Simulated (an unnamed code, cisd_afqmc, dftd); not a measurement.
Reaction: HF (SMILES F) → HF+ (parent SMILES F, doublet) + e-
Each species at its own B3LYP-D3(BJ)/def2-TZVP minimum (unnamed code).

Property: adiabatic ionisation energy (0 K, harmonic B3LYP-D3(BJ) zero-point energies), in eV. Open shells are spin-unrestricted; no spin-orbit coupling. Cores are frozen in correlated methods. Rows without X2C or -DK are non-relativistic. AFQMC is phaseless with a CISD trial state; ± is one standard error, without the phaseless bias. Outlying blocks are dropped, and bars are widened where a walk drifts. Over all cases where full CI ran beside it in this data, AFQMC minus full CI had a median of +0.1 mEh and passed +0.4 mEh in a tenth of the cases. CBS(X,Y): correlation extrapolated as X^-3, Hartree-Fock from the larger set (Q,5: extrapolated as (X+1)exp(-9√X)). A bracket is a step between two methods taken in the basis named. The functionals are non-relativistic, so their misses hold any scalar relativity. Double hybrids freeze cores in their MP2 part. '+ core + X2C': CCSD(T) terms for core correlation (cc-pwCVTZ) and scalar relativity (cc-pVTZ-DK). Full CI freezes restricted core orbitals, also for open shells; the composite that ends in it estimates full CI at the basis-set limit.

Measured: 16.03 eV (CCCBDB table in ASE).

```json
[
 {"level": "HF/cc-pVDZ", "program": "unnamed code", "adiabatic ionisation energy (eV)": "13.99", "error against that value": "-2.04"},
 {"level": "HF/cc-pV5Z", "program": "unnamed code", "adiabatic ionisation energy (eV)": "14.17", "error against that value": "-1.86"},
 {"level": "PBE/def2-TZVPD", "program": "unnamed code", "adiabatic ionisation energy (eV)": "16.03", "error against that value": "0.00"},
 {"level": "r2SCAN-D4/def2-TZVPD", "program": "unnamed code + dftd4", "adiabatic ionisation energy (eV)": "15.85", "error against that value": "-0.18"},
 {"level": "B3LYP-D3(BJ)/def2-TZVPD", "program": "unnamed code + dftd3", "adiabatic ionisation energy (eV)": "16.06", "error against that value": "0.03"},
 {"level": "B3LYP/def2-TZVPD", "program": "unnamed code", "adiabatic ionisation energy (eV)": "16.06", "error against that value": "0.03"},
 {"level": "CAM-B3LYP/def2-TZVPD", "program": "unnamed code", "adiabatic ionisation energy (eV)": "16.07", "error against that value": "0.04"},
 {"level": "B2PLYP-D4/def2-TZVPD", "program": "unnamed code + dftd4", "adiabatic ionisation energy (eV)": "15.95", "error against that value": "-0.08"},
 {"level": "MP2/cc-pVTZ", "program": "unnamed code", "adiabatic ionisation energy (eV)": "15.97", "error against that value": "-0.06"},
 {"level": "CCSD/cc-pV5Z", "program": "unnamed code", "adiabatic ionisation energy (eV)": "15.92", "error against that value": "-0.11"},
 {"level": "CCSD(T)/cc-pVTZ", "program": "unnamed code", "adiabatic ionisation energy (eV)": "15.74", "error against that value": "-0.29"},
 {"level": "CCSDT(Q)/cc-pVTZ", "program": "unnamed code", "adiabatic ionisation energy (eV)": "15.74", "error against that value": "-0.29"},
 {"level": "AFQMC/CISD/cc-pVQZ", "program": "cisd_afqmc", "adiabatic ionisation energy (eV)": "15.93 ± 0.01", "error against that value": "-0.10"},
 {"level": "FCI/cc-pVDZ", "program": "unnamed code", "adiabatic ionisation energy (eV)": "15.20", "error against that value": "-0.83"},
 {"level": "CCSD(T)/CBS(cc-pVQZ,cc-pV5Z) + [CCSDT(Q) - CCSD(T)]/cc-pV5Z + [CCSDTQ - CCSDT(Q)]/cc-pVTZ + core + X2C", "program": "unnamed code", "adiabatic ionisation energy (eV)": "16.07", "error against that value": "0.04"},
 {"level": "CCSD(T)/CBS(cc-pVQZ,cc-pV5Z) + [CCSDT(Q) - CCSD(T)]/cc-pV5Z + [FCI - CCSDT(Q)]/cc-pVDZ + core + X2C", "program": "unnamed code", "adiabatic ionisation energy (eV)": "16.08", "error against that value": "0.05"}
]
```
